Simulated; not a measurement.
Input (RI-MP2/aug-cc-pVTZ):
A basis named .json is the Basis Set Exchange file of that set.

Input:
```yaml
crystal:
  periodic: [false, false, false]
  atoms:
    - {symbol: C, position_ang: [-0.01425270, 0.12435824, 1.95470681]}
    - {symbol: C, position_ang: [-0.00757315, -0.19118066, 0.64278123]}
    - {symbol: C, position_ang: [-0.00245344, -0.56690684, -0.56877122]}
    - {symbol: C, position_ang: [0.01816492, 0.29533709, -1.79293461]}
    - {symbol: H, position_ang: [-0.94020781, 0.24704578, 2.51109267]}
    - {symbol: H, position_ang: [0.90535390, 0.22409239, 2.52600983]}
    - {symbol: H, position_ang: [0.03014765, 1.38655717, -1.59635947]}
    - {symbol: H, position_ang: [0.89256220, 0.07548540, -2.42067109]}
    - {symbol: H, position_ang: [-0.85116970, 0.09717232, -2.43476519]}
basis:
  gaussian:
    orbitals: aug-cc-pVTZ
    fitting: {mean_field: def2-universal-jkfit, correlation: aug-cc-pVTZ-RIFIT.json}
total_charge: -1
magnetization: {spin_polarized: false}
correlation: {method: mp2, electrons: outside_noble_gas}
```

Output:

```
Functional definition: HF
integrals: 0.31 GiB planned
390 factors; integrals over basis functions are off by at most 9.8e-1 eV
mean field: 0.76 GiB planned
mean field evaluation 1: about -4196.8671 eV, gradient 2.6e1 eV
mean field evaluation 2: about -4198.9151 eV, gradient 8.7e0 eV
mean field evaluation 4: about -4199.2188 eV, gradient 6.9e-1 eV
mean field evaluation 8: about -4199.2252 eV, gradient 1.4e-6 eV
mean field -4199.22522257 eV, -154.3186805925 hartree, gradient 1.4e-6 eV, S^2 0.000000; 0 other end points of the search recorded, 0 dependent functions left out
4 core orbitals not correlated
654 factors; their error is unknown
reference -4199.22522257 eV, -154.3186805925 hartree; 11, 11 occupied and 284, 284 virtual orbitals, 654 factors
second order -18.49493105 eV of doubles, -0.00000000 eV of singles
Total energy: -4217.72015362 eV, -154.9983567721 hartree
```

It need not be the lowest isomer of its formula. Whether it binds its extra electron was not tested at this geometry.
